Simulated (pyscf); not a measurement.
H₂Ga–AsH₂ + SiH₄ → H₃Si–AsH–GaH₂ + H₂ (four-centre exchange; singlet surface; As–H, H–Si broken, As–Si, H–H formed). Optimised with ωB97X-D3(BJ)/def2-SVP in PySCF. Energies in kJ/mol from the separated reactants.

```
level                   barrier  reaction energy
----------------------  -------  ---------------
PBE/def2-TZVP               ___            -22.9
r²SCAN/def2-TZVP            ___              ___
B3LYP-D3(BJ)/def2-TZVP    235.5            -13.2
PBE0-D3(BJ)/def2-TZVP     218.1            -26.7
M06-2X/def2-TZVP          247.6            -25.5
HF/def2-TZVP              364.8            +32.4
```

**Question.** Complete the blanks.

**Answer.** 
- PBE/def2-TZVP, barrier: 204.1
- r²SCAN/def2-TZVP, barrier: 220.3
- r²SCAN/def2-TZVP, reaction energy: -26.2

The functionals in the table span 43.6 kJ/mol in this barrier, from PBE to M06-2X. On the reactant side the descent ends in a complex (not fully relaxed), 27.2 kJ/mol under the separated species and 266.5 kJ/mol under the saddle at ωB97X-D3(BJ)/def2-TZVP. At ωB97X-D3(BJ) the barrier from the zero used here is 239.3 kJ/mol. The optimised H₃Si–AsH–GaH₂ is folded at As, so that the SiH₃ group lies close to Ga. This is the saddle that the search found; another between the same sides may lie lower. Elements up to Kr have no core potential and no relativistic terms here.
